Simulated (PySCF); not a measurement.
These 4 structures share the formula C4H5NO. Method: PBE0-D3(BJ)/def2-SVP geometry optimisation, gas phase (PySCF). One conformer each; no zero-point energy, no entropy. No frequencies were run at this level. Point groups hold within 0.08 Å.

Task: Order them by energy at this level, lowest first, and give relative energies in kJ/mol.
A. `[O:1]=[CH:2][NH:3][C:4]1=[CH:5][CH2:6]1` with O1–C2–N3–C4 0°, C2–N3–C4–C5 180°
B. `o1cc(N)cc1`
C. `C[C@@]1(C#N)CO1`
D. 5-methylisoxazole, `n1ccc(C)o1`

Result: B (0.0), D (56.9), C (107.7), A (146.5).

As drawn, the lowest has an aromatic ring, which the highest lacks; the highest has a three-membered ring, a C=O bond and a C(=O)–N unit, which the lowest lacks.

```json
{"SMILES": "Nc1ccoc1", "E (Eh)": "-284.85303", "E rel (kJ/mol)": "0.0", "dipole (D)": "1.90", "point group": "–", "A, B, C (MHz)": "9181, 3514, 2549"}
{"SMILES": "Cc1ccno1", "E (Eh)": "-284.83135", "E rel (kJ/mol)": "56.9", "dipole (D)": "3.18", "point group": "Cs", "A, B, C (MHz)": "9329, 3597, 2639"}
{"SMILES": "C[C@@]1(C#N)CO1", "E (Eh)": "-284.81202", "E rel (kJ/mol)": "107.7", "dipole (D)": "3.87", "point group": "C1", "A, B, C (MHz)": "6054, 3245, 2486"}
{"SMILES": "O=CNC1=CC1", "E (Eh)": "-284.79722", "E rel (kJ/mol)": "146.5", "dipole (D)": "3.70", "point group": "Cs", "A, B, C (MHz)": "9395, 2608, 2070"}
```

Timing: 4 timed runs behind this (PBE0-D3(BJ)/def2-SVP geometry optimisation; inputs of 11 atoms) took 15 to 34 s of wall time each, on one thread of Arm Neoverse V2 (where recorded). Some hosts were shared, so the times are rough.
